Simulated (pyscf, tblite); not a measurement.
**Routes from `[SH2]` + `[SiH3]` [doublet]**

Candidate steps break at most two bonds and form at most two. Each was searched with GFN2-xTB (tblite) first. Optimised with ωB97X-D3(BJ)/def2-SVP in PySCF. Energies: ωB97M-D3(BJ)/def2-TZVP, eV, from the separated reactants, doublet surface; ΔG‡ with ideal gas, 1 atm, RRHO with modes under 100 cm⁻¹ raised to 100, one conformer, R ln 2 for chiral ones without a mode under 150 cm⁻¹.

```tsv
products	type	ΔE‡	ΔE	ΔG‡ 298 K	ΔG‡ 900 K	ν‡ (cm⁻¹)
SH• + SiH₄	hydrogen abstraction	0.17	-0.07	0.42	1.05	1120i
•H₂Si–SH + H₂	four-centre exchange	1.53	-0.42	1.92	2.74	1171i
```

Candidates for which no direct saddle was found, with how the search ended (this doesn't prove that none exists):
- S + SiH₄ + H: saddle search did not converge
- H₃Si–S• + H₂: search ended on a saddle between other species
- H₃Si–SH + H: search ended without exactly one imaginary mode
- SH + H₂ + SiH₂: saddle found joins the same species on both sides
- H₂S + H + SiH₂: saddle search did not converge

Plain bond fissions and candidates not yet searched are not listed, and one of them may be faster. Each barrier is that of the saddle found; lower ones may exist. Left out: orbital degeneracy and the spin-orbit lowering of SH.
